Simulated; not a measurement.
Starting geometry of a relaxation: H2N (intended: SMILES [NH2]), every atom displaced at random, sigma 0.30 A.

```xyz
3

N     -0.0221     0.5138    -0.1151
H     -1.0241    -0.5879     0.0974
H      1.0462     0.0741     0.0177
```
Charge 0, spin multiplicity 2.

Where does a relaxation with frozen-core CCSD(T)/cc-pVDZ, unrestricted take it?

After 7 energy evaluations the energy has fallen by 196.5 kJ/mol and the intended bonds are there. Against the start: Newly counted as bonds: N1–H2 (1.50 → 1.04 Å). The end point (C2v): minimum.

Final geometry:
```xyz
3

N     -0.1177     0.4158    -0.0964
H     -0.7136    -0.4213     0.0705
H      0.8313     0.0056     0.0259
```

At the end point <S²> of the reference = 0.76. Bonds are judged by distance (1.2 times the sum of covalent radii, 1.32 for bridging hydrogen, 1.5 where pieces are held stiffly; atoms across a flat four-ring of two O, N, S or halogen bridges, and doubly bridged s-block atoms, are not joined).
